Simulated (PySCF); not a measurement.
Job for PySCF: R-HF/STO-3G on NH3 (SMILES N).

```python
from pyscf import gto, scf, dft, mp
from pyscf.data.elements import chemcore

mol = gto.M(
    atom='''
    N    -0.09383993   -0.07481457    0.31169613
    H    -0.30930572    0.89874724    0.49350779
    H     0.52874894   -0.11157917   -0.48725244
    H    -0.96141658   -0.52830540    0.04871559
    ''',
    basis='sto-3g',
    charge=0, spin=0, verbose=3, max_memory=1800)
mf = scf.RHF(mol)
mf.conv_tol = 1e-8
mf.max_cycle = 100
mf.kernel()
if not mf.converged:
    mf = mf.newton().run(mf.mo_coeff, mf.mo_occ)
```

It printed:

```
converged SCF energy = -55.4538803120417
```

Self-consistency was reached.

Cost: very roughly 0.16 core-seconds.
